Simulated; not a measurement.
in.yaml

```yaml
crystal:
  periodic: [false, false, false]
  atoms:
    - {symbol: Ga, position_ang: [0.000000, -0.021757, 0.265127]}
    - {symbol: Be, position_ang: [0.000000, -0.220589, -2.020138]}
    - {symbol: H, position_ang: [0.000000, 3.477324, -0.277386]}
basis:
  gaussian: {orbitals: STO-3G}
correlation: {active_space: {ras: {orbitals: [8, 0, 6], electrons: 16, max_holes: 3, max_particles: 3}, fixed_orbitals: true}}
output: {forces: true}
```

```sh
$ dft run in.yaml --threads 1 --pin off --events-out ev --progress --plain --max-ram 2393MiB
```

Problem. Roughly how long does this take on 1 thread of Arm Neoverse V2, shared host, and how much host memory?

Solution. 2.9 s wall and 0.16 GiB.

```
241 factors; integrals over basis functions are off by at most 7.1e-4 eV
mean field evaluation 1: about -52117.7153 eV, gradient 9.7e0 eV
mean field evaluation 2: about -52117.7189 eV, gradient 9.7e0 eV
mean field evaluation 4: about -52118.5646 eV, gradient 9.2e0 eV
mean field evaluation 8: about -52118.7807 eV, gradient 1.0e1 eV
mean field evaluation 16: about -52122.1584 eV, gradient 1.2e0 eV
mean field evaluation 32: about -52122.4369 eV, gradient 5.4e-6 eV
mean field evaluation 64: about -52122.0835 eV, gradient 1.1e0 eV
mean field evaluation 96: about -52122.1249 eV, gradient 7.0e-1 eV
mean field evaluation 128: about -52122.4300 eV, gradient 5.0e-1 eV
mean field evaluation 160: about -52118.2488 eV, gradient 2.6e1 eV
mean field evaluation 192: about -52121.1290 eV, gradient 3.2e0 eV
mean field evaluation 224: about -52122.3949 eV, gradient 6.4e-1 eV
mean field -52122.43688610 eV, -1915.4642257076 hartree, gradient 5.1e-6 eV, S^2 0.000000; 9 other end points of the search recorded, 0 dependent functions left out
reference -52122.43688610 eV, -1915.4642257076 hartree; 18, 18 occupied and 6, 6 virtual orbitals, 241 factors
state -52131.31004675 eV, -1915.7903083468 hartree
the calculation of the forces begins
Total energy: -52131.31004675 eV, -1915.7903083468 hartree
Atom 0 at     0.000000    -0.021757     0.265127 Å, force    -0.000000    -0.201691    -1.762264 eV/Å
Atom 1 at     0.000000    -0.220589    -2.020138 Å, force     0.000000     0.159232     1.772142 eV/Å
Atom 2 at     0.000000     3.477324    -0.277386 Å, force     0.000000     0.042458    -0.009878 eV/Å
Dipole moment:     0.000000    -0.155720    -0.597343 e Å
```

Forces (eV/Å):
```
Ga   0.000 -0.202 -1.762
Be   0.000  0.159  1.772
H    0.000  0.042 -0.010
```
